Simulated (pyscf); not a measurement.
Homolytic dissociation enthalpies at 298 K of Al–Br, Al–Cl, Al–F, Cl–Ga, F–Ga, F–In bonds in 6 gas-phase molecules, in eV. Optimised with ωB97X-D3(BJ)/def2-SVP in PySCF. Correlated levels are frozen-core, on RHF or UHF. ΔMP2 is the change of the MP2 total energy from the triple- to the quadruple-zeta basis. Both columns use the same structures and thermal terms. Rows were drawn at random from the closed-shell molecules with such a bond whose radicals are computed, keep their shape and have no isomer in the data more than 5 kcal/mol lower.

```json
[
 {"row": "1", "molecule": "HO–In(OH)–F", "radicals": "[HO–In–OH]• + F•", "PBE/def2-TZVP": "4.66", "CCSD(T)/def2-TZVPP + ΔMP2(QZVPP)": "4.72"},
 {"row": "2", "molecule": "HO–Al(OH)–Br", "radicals": "[HO–Al–OH]• + Br•", "PBE/def2-TZVP": "4.41", "CCSD(T)/def2-TZVPP + ΔMP2(QZVPP)": "?"},
 {"row": "3", "molecule": "HO–Ga(F)–Cl", "radicals": "[HO–Ga–Cl]• + F•", "PBE/def2-TZVP": "5.37", "CCSD(T)/def2-TZVPP + ΔMP2(QZVPP)": "5.51"},
 {"row": "4", "molecule": "HO–AlH–F", "radicals": "[HO–AlH]• + F•", "PBE/def2-TZVP": "6.77", "CCSD(T)/def2-TZVPP + ΔMP2(QZVPP)": "6.91"},
 {"row": "5", "molecule": "H₃C–AlH–Cl", "radicals": "[H₃C–AlH]• + Cl•", "PBE/def2-TZVP": "5.15", "CCSD(T)/def2-TZVPP + ΔMP2(QZVPP)": "5.27"},
 {"row": "6", "molecule": "H₂N–GaH–Cl", "radicals": "[H₂N–GaH]• + Cl•", "PBE/def2-TZVP": "4.61", "CCSD(T)/def2-TZVPP + ΔMP2(QZVPP)": "4.73"}
]
```

Q: Fit a line that carries the PBE values to the last column and predict row 2.

A: In the 5 complete rows the last column lies 0.06 to 0.14 eV from PBE (mean 0.12, median 0.12). Least squares gives y = 0.01 + 1.02·x with residuals of 0.02 eV (root mean square). For row 2: 0.01 + 1.02 × 4.41 = 4.51 eV, an extrapolation. The computed value is 4.65 eV, 0.14 over the line. The CCSD(T) − MP2 part came from the unnamed code, without density fitting, on the same reference. The frozen core leaves the outer d or s,p core shells of Ga, In and Br (not Al) correlated in the MP2 and CC values, and def2-TZVPP describes them poorly, which can shift differences by a few kcal/mol. Left out: the spin-orbit lowering of Br, Cl, F, which is large for Br, Se, Te and I. Elements up to Kr have no core potential and no relativistic terms here. Elements past Kr carry the def2 core potentials, without spin-orbit coupling.
